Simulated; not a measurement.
**BH4OSi: structure from calculated spectroscopic constants**

These gas-phase data were calculated for one isomer of BH4OSi at PBE0-D3(BJ)/def2-SVP (harmonic, unscaled wavenumbers; equilibrium rotational constants with average atomic masses):

- rotational constants: 50.59, 5.998, 5.462 GHz
- all wavenumbers above 1500 cm⁻¹: 2645, 2537, 2236, 2187
- dipole moment: 1.00 D (PBE0/def2-TZVPD)

Candidates:

(1) `[BH]O[SiH3]`, a doublet
(2) `BO[SiH2]`, a doublet

Task: Which candidate do the data belong to?

Result: Candidate (2). 2 modes lie between 2350 and 2900 cm⁻¹, one for each B–H bond, while (1) has 1.

The same quantities for all candidates:

```tsv
	rotational constants (GHz)	wavenumbers above 1500 cm⁻¹	dipole (D)	E above the lowest, PBE0-D3(BJ)/def2-SVP (kcal/mol)
(1)	45.78, 6.073, 5.727	2507, 2279, 2275, 2247	1.98	12.0
(2)	50.59, 5.998, 5.462	2645, 2537, 2236, 2187	1.00	0.0
```

Harmonic stretches to hydrogen usually lie a few per cent above observed fundamentals. Each candidate is one conformer. Open shells are spin-unrestricted. Programs: an electronic-structure code.

Time and hardware: 6 timed runs behind this (inputs of 7 atoms) took 17 s to 3.1 min of wall time each (median 2 min), on one thread of AMD EPYC (Zen 3). The hosts were shared with other jobs. The program was a development build.
